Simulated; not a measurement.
Rock-salt RbI was calculated with RPBE (PAW).

Numerical settings: plane-wave cutoff 520 eV, 8×8×8 k mesh, Fermi–Dirac smearing 0.01 eV, scalar-relativistic PAW data made under PBE.

On both sides of the equilibrium volume: at 57.064 Å³/atom the pressure is 0.15 GPa and the direct gap at Γ 3.907 eV; at 59.393 Å³/atom they are -0.14 GPa and 3.824 eV. The fitted bulk modulus is 7.17 GPa.

Q: Work out the volume deformation potential of this gap and its pressure coefficient, in two ways.

A: a_V = dE_g/d ln V = (3.824 − 3.907)/ln(59.393/57.064) = -2.07 eV. Since dP = −B d ln V, dE_g/dP = −a_V/B = 289 meV/GPa. Straight from the pressures: (3.907 − 3.824)/(0.15 − (-0.14)) = 286 meV/GPa. At this level and over this range the gap at Γ widens under pressure.

Spin–orbit coupling is not included; with these elements it can move the gap by several tenths of an eV or more.

Note: the cell is over a tenth larger than the published one: the level's own overestimate first of all, though another phase or state, or a fault of the published cell, is possible.

The program is a quantum-chemistry and plane-wave code.
